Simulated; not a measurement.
# Scan of GeH3, doublet

Starting geometry (PBE0/def2-TZVP stationary point for this spin, not checked as a minimum):

```xyz
4

Ge    0.0000    0.0000   -0.0187
H     1.4650    0.0169    0.4526
H    -0.7483    1.2611    0.4484
H    -0.7191   -1.2778    0.4488
```

From there all distances are scaled together; atoms are numbered as listed. Energies are in kcal/mol, counted from the starting geometry at the same level.

Basis 6-31G (Cartesian d functions). Correlated methods freeze the noble-gas cores and the filled d shells of p-block atoms. R marks a restricted (for open shells ROHF) determinant, U an unrestricted one. Active spaces: valence = (7e, 7o) chosen from the atoms' valence shells. No spin–orbit coupling is included, and no scalar relativity.

Unrestricted rows (U) aren't spin-pure: their determinants' ⟨S²⟩ exceeds S(S+1) by up to 1.95, so they mix in states of higher spin. Runs in a small pair space aren't shown, since their orbitals change along the scan. A value is left out where its run failed or describes another state than the reference as far as symmetry and spin tell, or, spin-broken singlets apart, can't be checked.

Full CI is exact within this basis and frozen core; it isn't the basis-set limit. The frozen core follows each run's orbitals, which can shift R against U totals by a few meV for light atoms and by up to 0.1 eV past Ca.

```csv
scale of all distances,full CI,unpaired electrons (full CI),error UHF,error UMP2,error UCCSD,error UCCSD(T),error UCCSDT(Q),error CASSCF (valence space)
0.882,29.6,1.01,-4.2,-2.1,-0.2,-0.1,0.0,0.2
1.000,0.0,1.02,0.0,0.0,0.0,0.0,0.0,0.0
1.111,8.1,1.05,5.8,2.9,0.4,0.1,0.0,-0.2
1.309,51.2,1.16,19.2,12.7,1.8,0.8,0.0,-0.6
1.516,95.9,1.46,16.4,24.4,3.6*,2.4*,0.3,-0.6
1.772,133.4,2.19,-2.2,13.7,4.0*,2.9*,1.1,-1.0
1.994,152.6,3.13,-15.0,3.6,3.1,2.5,1.4,-1.6
2.422,167.3,4.60,-25.9,-5.8,0.7,0.9,0.5,–
```

An asterisk marks runs whose energy the program itself flagged as in doubt.

Unpaired electrons are Σ n²(2−n)² over natural occupations. Errors are those of relative energies. In total energy the starting point itself misses full CI by: UHF 44.0, UMP2 13.1, UCCSD 0.7, UCCSD(T) 0.2, UCCSDT(Q) 0.0, CASSCF (valence space) 13.1 kcal/mol.

Spread of the error over the points with a reference, to 2.422 (largest less smallest): UCCSDT(Q) 1.4, CASSCF (valence space) 1.8 (7 of 8 points), UCCSD(T) 3.0, UCCSD 4.2, UMP2 30.2, UHF 45.1 kcal/mol.

Going outwards, the relative energy of UHF first misses by more than 1.0 kcal/mol at 1.111.

Going outwards, the relative energy of CASSCF (valence space) first misses by more than 1.0 kcal/mol at 1.994.

UCCSD is close again at 2.422 (0.7 kcal/mol) but misses by 4.0 kcal/mol at 1.772, where its determinant is a mixture of spins (⟨S²⟩ 2.24). At 2.422 it is as mixed or more (⟨S²⟩ 2.70), which costs little once the spin states have come together. UCCSD(T) is close again at 2.422 (0.9 kcal/mol) but misses by 2.9 kcal/mol at 1.772, where its determinant is a mixture of spins (⟨S²⟩ 2.24). At 2.422 it is as mixed or more (⟨S²⟩ 2.70), which costs little once the spin states have come together.

Time and hardware: 168 timed runs behind this (inputs of 4 atoms) took 0.3 s to 4.5 min of wall time each (median 2.8 s), on one thread of Arm Neoverse V1. Of these: PBE0/6-31G (8 runs), 1.1 to 10 s each; PBE/6-31G (8 runs), 0.81 to 9 s each; CCSD(T)/6-31G (16 runs), 0.9 to 17 s each; CCSDT(Q)/6-31G (16 runs), 2.8 to 41 s each. Launch command: `dft run in.yaml --threads 1 --pin off --events-out ev --progress --plain --max-ram 2393MiB`. This isn't a like-for-like benchmark. The hosts were shared with other jobs. The program was a development build.
